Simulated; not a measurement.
Input (PBE0/def2-TZVPD):

Input:
```yaml
crystal:
  periodic: [false, false, false]
  atoms:
    - {symbol: C, position_ang: [1.28821393, 0.13704514, 0.01192045]}
    - {symbol: C, position_ang: [0.00466619, 0.47258385, 0.00111358]}
    - {symbol: H, position_ang: [1.60232982, -0.90099925, 0.01239769]}
    - {symbol: H, position_ang: [2.07098219, 0.88456380, 0.02066987]}
    - {symbol: H, position_ang: [-0.26121508, 1.52666987, 0.00110742]}
    - {symbol: C, position_ang: [-1.13838143, -0.49205935, -0.01137507]}
    - {symbol: H, position_ang: [-0.78875001, -1.52536103, -0.01056700]}
    - {symbol: H, position_ang: [-1.78307485, -0.34713453, 0.86039285]}
    - {symbol: H, position_ang: [-1.76726422, -0.34315674, -0.89395457]}
basis:
  gaussian:
    orbitals: def2-TZVPD
hamiltonian:
  xc: {name: PBE0}
total_charge: -1
magnetization: {spin_polarized: true, initial_magnetization: 1}
```

Output:

```
Functional definition: PBE0
integrals: 0.05 GiB planned
828 factors; their error is unknown
mean field: 0.77 GiB planned
mean field evaluation 1: about -3198.2200 eV, gradient 3.1e1 eV
mean field evaluation 2: about -3189.0650 eV, gradient 5.0e1 eV
mean field evaluation 4: about -3202.8993 eV, gradient 1.2e1 eV
mean field evaluation 8: about -3203.8965 eV, gradient 3.9e-1 eV
mean field evaluation 16: about -3203.8748 eV, gradient 1.2e-2 eV
mean field evaluation 32: about -3203.8747 eV, gradient 3.1e-4 eV
mean field evaluation 64: about -3202.3915 eV, gradient 1.1e1 eV
mean field evaluation 96: about -3203.8747 eV, gradient 1.4e-3 eV
mean field evaluation 128: about -3203.6202 eV, gradient 2.1e0 eV
integrals: 0.21 GiB planned
a density is far from that of the atoms, so the factors are made again for it
1201 factors; integrals over basis functions are off by at most 1.1e-3 eV
mean field: 0.97 GiB planned
mean field -3203.87471189 eV, -117.7402239977 hartree, gradient 7.2e-6 eV, S^2 0.750178; 0 other end points of the search recorded, 0 dependent functions left out
reference -3203.87474142 eV, -117.7402250829 hartree; 13, 12 occupied and 152, 153 virtual orbitals, 1201 factors
Total energy: -3203.87474142 eV, -117.7402250829 hartree
```

This state (charge -1, doublet) is run at the relaxed geometry of neutral singlet propene. Propene does not bind an extra electron: here it is held only by the finite basis, in an a′ orbital (state ²A′) rather than the a″ π* orbital, so the energy depends on the basis's diffuse functions and is not that of a bound anion.
